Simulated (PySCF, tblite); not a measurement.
# C5H8O2: Lewis adducts, NMR shifts, part 3 of 4

tblite 0.8.0 and PySCF 2.14.0. Atoms count from 0. The steps go on from the part before.

### 20 Single point (C₅H₉O₃−): wB97X-D3(BJ)/ma-def2-SVP in water

Geometry: PBE0-D3(BJ)/ma-def2-SVP.

What the job is given:

```
{"job": {"kind": "sp", "xc": "wB97X", "basis": "ma-def2-SVP", "d3": "d3bj", "grid": 2, "solvent": "water"}, "charge": -1, "multiplicity": 1}
C      1.947798     0.013108     0.428014
C      0.986244    -0.208121    -0.705479
O      0.970789    -1.249178    -1.349577
C      0.014768     0.901929    -0.927819
C     -1.076171     1.016570     0.243020
C     -2.019342    -0.200153     0.158494
O     -0.559957     1.222966     1.423745
H      1.332984     0.393762     1.272422
H      2.656403     0.815680     0.163981
H      2.497304    -0.908293     0.666642
H     -0.482456     0.776450    -1.900355
H      0.529501     1.873968    -0.893007
H     -2.505098    -0.291245    -0.827004
H     -2.793605    -0.075321     0.930613
H     -1.460458    -1.126004     0.365024
O     -1.888017     2.172774    -0.186566
H     -1.735175     2.746745     0.574493
```

What it wrote:

```text
final grid: 138016 points
cycle   1  E = -421.6095661304  dE = -3.042e-03  |g| = 3.712e-02  |ddm| = 9.732e-01
cycle   2  E = -421.6098256438  dE = -2.595e-04  |g| = 3.405e-02  |ddm| = 1.806e-01
cycle   3  E = -421.6100530260  dE = -2.274e-04  |g| = 7.137e-03  |ddm| = 6.166e-02
cycle   4  E = -421.6100762961  dE = -2.327e-05  |g| = 3.426e-03  |ddm| = 4.040e-02
cycle   5  E = -421.6100806474  dE = -4.351e-06  |g| = 7.565e-04  |ddm| = 1.362e-02
cycle   6  E = -421.6100808640  dE = -2.166e-07  |g| = 3.125e-04  |ddm| = 3.186e-03
cycle   7  E = -421.6100809002  dE = -3.622e-08  |g| = 1.117e-04  |ddm| = 1.720e-03
cycle   8  E = -421.6100809073  dE = -7.065e-09  |g| = 3.737e-05  |ddm| = 1.034e-03
converged SCF energy = -421.6100809073
```

It took 12 s on 1 thread of Arm Neoverse V1, shared host; peak memory 1.1 GiB.

### 21 Single point (HO−): wB97X-D3(BJ)/ma-def2-SVP in water

Geometry: PBE0-D3(BJ)/ma-def2-SVP.

What the job is given:

```
{"job": {"kind": "sp", "xc": "wB97X", "basis": "ma-def2-SVP", "d3": "d3bj", "grid": 2, "solvent": "water"}, "charge": -1, "multiplicity": 1}
O     -0.080164    -0.301277     0.352455
H      0.085667     0.303806    -0.380751
```

What it wrote:

```text
final grid: 16584 points
cycle   1  E = -75.8923968387  dE = -1.500e-03  |g| = 4.640e-02  |ddm| = 1.718e-01
cycle   2  E = -75.8923079153  dE =  8.892e-05  |g| = 5.344e-02  |ddm| = 6.034e-02
cycle   3  E = -75.8928505859  dE = -5.427e-04  |g| = 4.730e-03  |ddm| = 3.439e-02
cycle   4  E = -75.8928629950  dE = -1.241e-05  |g| = 7.684e-04  |ddm| = 1.483e-02
cycle   5  E = -75.8928634648  dE = -4.699e-07  |g| = 2.306e-04  |ddm| = 2.619e-03
cycle   6  E = -75.8928634835  dE = -1.865e-08  |g| = 1.209e-05  |ddm| = 4.619e-04
cycle   7  E = -75.8928634836  dE = -1.402e-10  |g| = 1.407e-06  |ddm| = 1.111e-04
converged SCF energy = -75.8928634836
```

It took 0.15 s on 1 thread of Arm Neoverse V1, shared host.

### 22 Lewis adducts: wB97X-D3(BJ)/ma-def2-SVP

This step combines the energies above: geometries from PBE0-D3(BJ)/ma-def2-SVP, zero-point and thermal terms from PBE0-D3(BJ)/ma-def2-SVP.

What the job is given:

```
{"job": {"kind": "la", "atoms": [4], "partners": ["H-", "OH-"], "geom": {"xc": "PBE0", "basis": "ma-def2-SVP", "d3": "d3bj", "grid": 1}, "hess": 1, "level": {"xc": "wB97X", "basis": "ma-def2-SVP", "d3": "d3bj", "solvents": ["water"]}}, "charge": 0, "multiplicity": 1}
C      2.156250     0.026117     0.481014
C      1.041671    -0.279799    -0.476371
O      0.902753    -1.354308    -1.011204
C      0.035784     0.842214    -0.713758
C     -1.024756     0.751478     0.378352
C     -2.195798    -0.141742     0.089923
O     -0.883907     1.342994     1.422561
H      1.754246     0.496987     1.391996
H      2.838893     0.758786     0.020295
H      2.712450    -0.886623     0.727056
H     -0.407770     0.698783    -1.708067
H      0.520293     1.824979    -0.636073
H     -2.810170     0.309404    -0.706309
H     -2.806512    -0.277348     0.990823
H     -1.844588    -1.113082    -0.293078
```

Output (the driver's rows laid out field by field):

```text
Lewis adducts, wB97X-D3(BJ)/ma-def2-SVP // PBE0-D3(BJ)/ma-def2-SVP

row 1
  formula                 C5H9O2
  charge                  -1
  multiplicity            1
  smiles                  CC(=O)C[C@@H](C)[O-]
  kept                    yes
  pieces                  1
  point_group             C1
  partner                 H-
  start_atom              4
  bound_to                4 C 1.137
  nearest                 4 C 1.137
  parent_bonds_kept       yes
  electronic              208.16
  enthalpy                192.23
  free_energy             156.18
  solution                water 81.9
  partner_charge          0.017

row 2
  formula                 C5H9O3
  charge                  -1
  multiplicity            1
  smiles                  CC(=O)C[C@@](C)([O-])O
  kept                    yes
  pieces                  1
  point_group             C1
  partner                 OH-
  start_atom              4
  bound_to                4 C 1.477
  nearest                 4 C 1.477
  parent_bonds_kept       yes
  electronic              201.17
  enthalpy                194.59
  free_energy             146.48
  solution                water 42.24
  partner_charge          -0.341
```

It took 45 min on 1 thread of Arm Neoverse V1, shared host.

Some single points behind these values are not shown above.

Energy given off on binding (kJ/mol, gas phase, 298 K for the thermal columns):

```tsv
partner	nearest atom	electronic	enthalpy	free energy
H-	C4, 1.14 Å	208.2	192.2	156.2
OH-	C4, 1.48 Å	201.2	194.6	146.5
```

Enthalpies in a continuum (kJ/mol, same sign): water: H- 81.9, OH- 42.2.

### 23 NMR shifts: GIAO PBE0/pcSseg-1

The job, as its differences from that of step 22:

```diff
@@ -1,2 +1,2 @@
-{"job": {"kind": "la", "atoms": [4], "partners": ["H-", "OH-"], "geom": {"xc": "PBE0", "basis": "ma-def2-SVP", "d3": "d3bj", "grid": 1}, "hess": 1, "level": {"xc": "wB97X", "basis": "ma-def2-SVP", "d3": "d3bj", "solvents": ["water"]}}, "charge": 0, "multiplicity": 1}
+{"job": {"kind": "nmr", "xc": "PBE0", "basis": "pcSseg-1", "pop": false}, "charge": 0, "multiplicity": 1}
 C      2.156250     0.026117     0.481014
```

Method: GIAO PBE0/pcSseg-1 NMR shielding, non-relativistic, gas phase.

What it wrote:

```text
coarse grid: 12568 points
cycle   1  E = -345.0697491155  dE =  9.629e-01  |g| = 1.080e+00  |ddm| = 3.332e+00
cycle   2  E = -344.3093032283  dE =  7.604e-01  |g| = 2.269e+00  |ddm| = 3.006e+00
cycle   3  E = -345.2925683730  dE = -9.833e-01  |g| = 1.839e-01  |ddm| = 2.310e+00
cycle   4  E = -345.3000761660  dE = -7.508e-03  |g| = 6.807e-02  |ddm| = 1.824e-01
cycle   5  E = -345.3011428329  dE = -1.067e-03  |g| = 8.941e-03  |ddm| = 5.142e-02
cycle   6  E = -345.3011576424  dE = -1.481e-05  |g| = 3.103e-03  |ddm| = 6.913e-03
cycle   7  E = -345.3011595155  dE = -1.873e-06  |g| = 8.785e-04  |ddm| = 3.817e-03
final grid: 121432 points
cycle   8  E = -345.3636662134  dE = -2.190e-06  |g| = 1.600e-02  |ddm| = 2.368e-02
cycle   9  E = -345.3635137454  dE =  1.525e-04  |g| = 3.272e-02  |ddm| = 3.194e-02
cycle  10  E = -345.3637147088  dE = -2.010e-04  |g| = 1.782e-03  |ddm| = 2.277e-02
cycle  11  E = -345.3637154003  dE = -6.915e-07  |g| = 1.591e-04  |ddm| = 1.327e-03
cycle  12  E = -345.3637154054  dE = -5.121e-09  |g| = 5.344e-05  |ddm| = 1.917e-04
cycle  13  E = -345.3637154061  dE = -6.720e-10  |g| = 1.297e-05  |ddm| = 5.811e-05
converged SCF energy = -345.3637154061

GIAO shielding tensors (ppm)
atom      isotropic    diamagn.    paramagn.     s11        s22        s33       span
  0 C      154.058     252.817     -98.760    131.674    141.023    189.476     57.802
  1 C      -19.505     250.210    -269.715   -112.246    -42.454     96.186    208.432
  2 O     -355.042     402.022    -757.064   -943.178   -431.041    309.093   1252.271
  3 C      120.521     256.314    -135.792     87.575    135.415    138.574     50.999
  4 C      -19.734     250.572    -270.306   -112.338    -43.329     96.466    208.804
  5 C      153.633     252.559     -98.926    131.423    140.016    189.460     58.037
  6 O     -354.019     401.078    -755.097   -941.999   -431.076    311.019   1253.017
  7 H       28.438      30.829      -2.391     25.008     29.109     31.197      6.190
  8 H       29.234      28.566       0.668     26.517     27.994     33.192      6.675
  9 H       29.488      29.020       0.468     26.132     27.673     34.658      8.526
 10 H       27.928      32.722      -4.794     25.854     28.440     29.492      3.638
 11 H       27.933      32.573      -4.640     25.796     28.366     29.637      3.841
 12 H       29.202      28.535       0.667     26.487     28.009     33.110      6.623
 13 H       29.460      28.877       0.583     26.103     27.657     34.619      8.517
 14 H       28.502      30.994      -2.492     25.167     29.142     31.195      6.028
```

It took 14 s on 1 thread of Arm Neoverse V1, shared host; peak memory 0.96 GiB.

No reference compound was run at this level, so shieldings alone are listed. Atoms listed in one row are averaged.

```tsv
atoms	environment	σ (ppm)
C1, C4	ketone carbonyl carbon	-19.6
C3	sp3 CH2 α to a carbonyl	120.5
C0, C5	methyl carbon α to a carbonyl	153.8
H10, H11	hydrogen on an sp3 CH2 α to a carbonyl	27.93
H7, H8, H9, H12, H13, H14	hydrogen on a methyl carbon α to a carbonyl	29.05
O2, O6	ketone oxygen	-354.5
```

### 24 NMR shifts (C5H9O2−): GIAO PBE0/pcSseg-1

What the job is given:

```
{"job": {"kind": "nmr", "xc": "PBE0", "basis": "pcSseg-1", "pop": false}, "charge": -1, "multiplicity": 1}
C      1.880182    -0.127891     0.440363
C      0.952267    -0.186443    -0.734935
O      0.879230    -1.167236    -1.468679
C      0.042932     0.986641    -0.850321
C     -1.015817     1.046347     0.371633
C     -1.957492    -0.174003     0.258006
O     -0.457446     1.187364     1.559586
H      1.229434     0.197835     1.292987
H      2.620613     0.677601     0.304697
H      2.388466    -1.090044     0.599329
H     -0.482973     0.957496    -1.818071
H      0.611814     1.925355    -0.755401
H     -2.430715    -0.268115    -0.737259
H     -2.747414    -0.073308     1.019955
H     -1.406510    -1.106052     0.470015
H     -1.644602     1.935748     0.045689
```

Method: GIAO PBE0/pcSseg-1 NMR shielding, non-relativistic, gas phase.

What it wrote:

```text
coarse grid: 13184 points
cycle   1  E = -345.6121959632  dE =  7.910e-01  |g| = 1.188e+00  |ddm| = 3.397e+00
cycle   2  E = -343.2813146946  dE =  2.331e+00  |g| = 3.069e+00  |ddm| = 1.038e+01
cycle   3  E = -345.7541766815  dE = -2.473e+00  |g| = 8.218e-01  |ddm| = 1.001e+01
cycle   4  E = -345.8942651171  dE = -1.401e-01  |g| = 2.292e-01  |ddm| = 1.281e+00
cycle   5  E = -345.9003840012  dE = -6.119e-03  |g| = 1.259e-01  |ddm| = 2.531e-01
cycle   6  E = -345.9039090686  dE = -3.525e-03  |g| = 1.938e-02  |ddm| = 1.207e-01
cycle   7  E = -345.9039992266  dE = -9.016e-05  |g| = 3.978e-03  |ddm| = 2.943e-02
cycle   8  E = -345.9040027594  dE = -3.533e-06  |g| = 1.058e-03  |ddm| = 5.067e-03
final grid: 126808 points
cycle   9  E = -345.9683293466  dE = -1.776e-05  |g| = 1.367e-02  |ddm| = 2.743e-02
cycle  10  E = -345.9682402013  dE =  8.915e-05  |g| = 2.565e-02  |ddm| = 3.399e-02
cycle  11  E = -345.9683645133  dE = -1.243e-04  |g| = 1.859e-03  |ddm| = 2.414e-02
cycle  12  E = -345.9683651951  dE = -6.818e-07  |g| = 3.698e-04  |ddm| = 1.622e-03
cycle  13  E = -345.9683652110  dE = -1.592e-08  |g| = 2.343e-04  |ddm| = 7.302e-04
cycle  14  E = -345.9683652215  dE = -1.057e-08  |g| = 4.136e-05  |ddm| = 3.309e-04
cycle  15  E = -345.9683652219  dE = -3.429e-10  |g| = 1.342e-05  |ddm| = 6.822e-05
converged SCF energy = -345.9683652219

GIAO shielding tensors (ppm)
atom      isotropic    diamagn.    paramagn.     s11        s22        s33       span
  0 C      147.903     253.166    -105.263    118.868    136.606    188.235     69.367
  1 C      -28.909     247.713    -276.622   -109.216    -83.788    106.278    215.494
  2 O     -266.385     402.805    -669.189   -740.993   -357.978    299.817   1040.810
  3 C      118.704     253.535    -134.831     92.990    126.687    136.434     43.444
  4 C      103.146     233.711    -130.564     73.788     85.941    149.710     75.922
  5 C      153.193     249.442     -96.249    133.507    144.740    181.332     47.825
  6 O      189.298     402.233    -212.934     27.719    256.998    283.179    255.460
  7 H       25.176      28.371      -3.195     20.722     21.744     33.062     12.339
  8 H       30.092      30.142      -0.050     26.821     28.922     34.533      7.712
  9 H       30.239      30.527      -0.289     27.381     28.271     35.065      7.683
 10 H       29.330      32.896      -3.566     27.413     28.168     32.409      4.996
 11 H       29.208      32.351      -3.143     25.982     28.460     33.183      7.202
 12 H       30.527      31.290      -0.763     26.368     29.028     36.186      9.818
 13 H       30.558      30.017       0.541     27.931     28.437     35.306      7.376
 14 H       30.843      31.569      -0.726     27.806     31.542     33.181      5.375
 15 H       25.551      28.290      -2.739     22.245     24.276     30.132      7.887
```

Wall time 16 s (1 thread of Arm Neoverse V1, shared host); peak memory 0.99 GiB.

No reference compound was run at this level, so shieldings alone are listed. Atoms listed in one row are averaged.

```tsv
atoms	environment	σ (ppm)
C1	carbon bonded to 2 C, O	-28.9
C4	carbon bonded to 2 C, O, H	103.1
C3	carbon bonded to 2 C, 2 H	118.7
C0	carbon bonded to C, 3 H	147.9
C5	carbon bonded to C, 3 H	153.2
H15	hydrogen on a carbon bonded to 2 C, O	25.55
H7, H8, H9	hydrogen on a carbon bonded to C	28.50
H11	hydrogen on a carbon bonded to 2 C	29.21
H10	hydrogen on a carbon bonded to 2 C	29.33
H12, H13, H14	hydrogen on a carbon bonded to C	30.64
O2	oxygen bonded to C	-266.4
O6	oxygen bonded to C	189.3
```

### 25 NMR shifts (C5H9O3−): GIAO PBE0/pcSseg-1

What the job is given:

```
{"job": {"kind": "nmr", "xc": "PBE0", "basis": "pcSseg-1", "pop": false}, "charge": -1, "multiplicity": 1}
C      1.947798     0.013108     0.428014
C      0.986244    -0.208121    -0.705479
O      0.970789    -1.249178    -1.349577
C      0.014768     0.901929    -0.927819
C     -1.076171     1.016570     0.243020
C     -2.019342    -0.200153     0.158494
O     -0.559957     1.222966     1.423745
H      1.332984     0.393762     1.272422
H      2.656403     0.815680     0.163981
H      2.497304    -0.908293     0.666642
H     -0.482456     0.776450    -1.900355
H      0.529501     1.873968    -0.893007
H     -2.505098    -0.291245    -0.827004
H     -2.793605    -0.075321     0.930613
H     -1.460458    -1.126004     0.365024
O     -1.888017     2.172774    -0.186566
H     -1.735175     2.746745     0.574493
```

Method: GIAO PBE0/pcSseg-1 NMR shielding, non-relativistic, gas phase.

What it wrote:

```text
coarse grid: 14272 points
cycle   1  E = -420.7267693169  dE =  1.007e+00  |g| = 1.301e+00  |ddm| = 3.530e+00
cycle   2  E = -419.9844752651  dE =  7.423e-01  |g| = 2.328e+00  |ddm| = 5.053e+00
cycle   3  E = -421.0307243086  dE = -1.046e+00  |g| = 3.461e-01  |ddm| = 4.088e+00
cycle   4  E = -421.0542056275  dE = -2.348e-02  |g| = 1.070e-01  |ddm| = 3.971e-01
cycle   5  E = -421.0558611791  dE = -1.656e-03  |g| = 4.150e-02  |ddm| = 1.038e-01
cycle   6  E = -421.0562074624  dE = -3.463e-04  |g| = 7.849e-03  |ddm| = 4.224e-02
cycle   7  E = -421.0562162404  dE = -8.778e-06  |g| = 4.856e-03  |ddm| = 1.199e-02
cycle   8  E = -421.0562204051  dE = -4.165e-06  |g| = 5.803e-04  |ddm| = 4.969e-03
final grid: 138016 points
cycle   9  E = -421.1369026872  dE = -2.743e-05  |g| = 1.438e-02  |ddm| = 2.806e-02
cycle  10  E = -421.1368196775  dE =  8.301e-05  |g| = 2.547e-02  |ddm| = 3.079e-02
cycle  11  E = -421.1369406621  dE = -1.210e-04  |g| = 2.594e-03  |ddm| = 2.099e-02
cycle  12  E = -421.1369418931  dE = -1.231e-06  |g| = 4.026e-04  |ddm| = 2.226e-03
cycle  13  E = -421.1369419148  dE = -2.164e-08  |g| = 1.937e-04  |ddm| = 5.458e-04
cycle  14  E = -421.1369419221  dE = -7.325e-09  |g| = 6.154e-05  |ddm| = 2.474e-04
cycle  15  E = -421.1369419227  dE = -6.307e-10  |g| = 2.138e-05  |ddm| = 8.063e-05
converged SCF energy = -421.1369419227

GIAO shielding tensors (ppm)
atom      isotropic    diamagn.    paramagn.     s11        s22        s33       span
  0 C      152.033     253.073    -101.040    133.233    135.434    187.433     54.200
  1 C      -32.288     248.383    -280.671   -110.301    -90.197    103.632    213.933
  2 O     -288.192     402.867    -691.059   -799.019   -369.069    303.512   1102.531
  3 C      115.574     252.777    -137.203     82.911    124.603    139.209     56.298
  4 C       81.947     236.768    -154.821     54.767     76.948    114.127     59.360
  5 C      150.669     248.902     -98.233    132.394    139.677    179.934     47.540
  6 O      161.738     402.715    -240.977     59.659    141.762    283.793    224.133
  7 H       25.404      29.652      -4.247     20.750     22.732     32.732     11.982
  8 H       30.049      30.093      -0.045     26.743     29.145     34.258      7.515
  9 H       30.470      30.568      -0.098     27.837     28.322     35.250      7.413
 10 H       28.746      32.720      -3.974     26.868     28.278     31.092      4.224
 11 H       29.315      33.055      -3.740     26.087     30.008     31.851      5.764
 12 H       30.109      31.091      -0.982     27.058     27.979     35.291      8.234
 13 H       30.476      30.499      -0.023     28.430     28.613     34.385      5.955
 14 H       30.461      31.663      -1.202     26.814     30.539     34.030      7.217
 15 O      153.385     392.432    -239.047     -2.395    167.964    294.587    296.982
 16 H       31.464      33.755      -2.291     28.049     28.570     37.775      9.726
```

Run time: 21 s. Hardware: 1 thread of Arm Neoverse V1, shared host; peak memory 1.1 GiB.

No reference compound was run at this level, so shieldings alone are listed. Atoms listed in one row are averaged.

```tsv
atoms	environment	σ (ppm)
C1	carbon bonded to 2 C, O	-32.3
C4	carbon bonded to 2 C, 2 O	81.9
C3	carbon bonded to 2 C, 2 H	115.6
C5	carbon bonded to C, 3 H	150.7
C0	carbon bonded to C, 3 H	152.0
H7, H8, H9	hydrogen on a carbon bonded to C	28.64
H10	hydrogen on a carbon bonded to 2 C	28.75
H11	hydrogen on a carbon bonded to 2 C	29.31
H12, H13, H14	hydrogen on a carbon bonded to C	30.35
H16	hydrogen on an oxygen bonded to C	31.46
O2	oxygen bonded to C	-288.2
O15	oxygen bonded to C, H	153.4
O6	oxygen bonded to C	161.7
```

### 26 Spectra of the species

What the job is given:

```
{"job": {"kind": "la", "atoms": [4], "partners": ["H-", "OH-"], "geom": {"xc": "PBE0", "basis": "ma-def2-SVP", "d3": "d3bj", "grid": 1}, "hess": 1, "level": {"xc": "wB97X", "basis": "ma-def2-SVP", "d3": "d3bj", "solvents": ["water"]}, "spectra": true}, "charge": 0, "multiplicity": 1}
C      2.156250     0.026117     0.481014
C      1.041671    -0.279799    -0.476371
O      0.902753    -1.354308    -1.011204
C      0.035784     0.842214    -0.713758
C     -1.024756     0.751478     0.378352
C     -2.195798    -0.141742     0.089923
O     -0.883907     1.342994     1.422561
H      1.754246     0.496987     1.391996
H      2.838893     0.758786     0.020295
H      2.712450    -0.886623     0.727056
H     -0.407770     0.698783    -1.708067
H      0.520293     1.824979    -0.636073
H     -2.810170     0.309404    -0.706309
H     -2.806512    -0.277348     0.990823
H     -1.844588    -1.113082    -0.293078
```

What it wrote:

```text
nmr CC(=O)CC(C)=O +0: GIAO PBE0/pcSseg-1 NMR shielding, non-relativistic, gas phase
nmr CC(=O)C[C@@H](C)[O-] -1: GIAO PBE0/pcSseg-1 NMR shielding, non-relativistic, gas phase
nmr CC(=O)C[C@@](C)([O-])O -1: GIAO PBE0/pcSseg-1 NMR shielding, non-relativistic, gas phase
```

Run time: 51 s. Hardware: 1 thread of Arm Neoverse V1, shared host; peak memory 1.1 GiB.

This step only lists the spectra that were run on the species above.

### 27 Single point (C₅H₈O₂): wB97X-D3(BJ)/6-311++G(2d,2p)

Geometry: PBE0-D3(BJ)/ma-def2-SVP.

The job, as its differences from that of step 26:

```diff
@@ -1,2 +1,2 @@
-{"job": {"kind": "la", "atoms": [4], "partners": ["H-", "OH-"], "geom": {"xc": "PBE0", "basis": "ma-def2-SVP", "d3": "d3bj", "grid": 1}, "hess": 1, "level": {"xc": "wB97X", "basis": "ma-def2-SVP", "d3": "d3bj", "solvents": ["water"]}, "spectra": true}, "charge": 0, "multiplicity": 1}
+{"job": {"kind": "sp", "xc": "wB97X", "basis": "6-311++G(2d,2p)", "d3": "d3bj", "grid": 4}, "charge": 0, "multiplicity": 1}
 C      2.156250     0.026117     0.481014
```

What it wrote:

```text
coarse grid: 12568 points
cycle   1  E = -345.7566239718  dE =  1.235e+00  |g| = 1.152e+00  |ddm| = 3.122e+00
cycle   2  E = -345.4782077081  dE =  2.784e-01  |g| = 1.779e+00  |ddm| = 2.510e+00
cycle   3  E = -346.0297051829  dE = -5.515e-01  |g| = 6.674e-02  |ddm| = 1.276e+00
cycle   4  E = -346.0309310768  dE = -1.226e-03  |g| = 3.502e-02  |ddm| = 1.578e-01
cycle   5  E = -346.0312863289  dE = -3.553e-04  |g| = 9.552e-03  |ddm| = 4.899e-02
cycle   6  E = -346.0313314080  dE = -4.508e-05  |g| = 2.792e-03  |ddm| = 1.792e-02
cycle   7  E = -346.0313372054  dE = -5.797e-06  |g| = 9.058e-04  |ddm| = 9.211e-03
final grid: 325224 points
cycle   8  E = -346.0348551568  dE = -6.433e-05  |g| = 6.924e-03  |ddm| = 5.857e-02
cycle   9  E = -346.0348499660  dE =  5.191e-06  |g| = 8.731e-03  |ddm| = 1.036e-02
cycle  10  E = -346.0348625789  dE = -1.261e-05  |g| = 6.081e-04  |ddm| = 5.834e-03
cycle  11  E = -346.0348626477  dE = -6.872e-08  |g| = 1.939e-04  |ddm| = 7.294e-04
cycle  12  E = -346.0348626575  dE = -9.837e-09  |g| = 3.269e-05  |ddm| = 2.526e-04
converged SCF energy = -346.0348626575
```

It took 29 s on 1 thread of Arm Neoverse V1, shared host; peak memory 1.1 GiB.

(Part 3 of 4 ends here.)
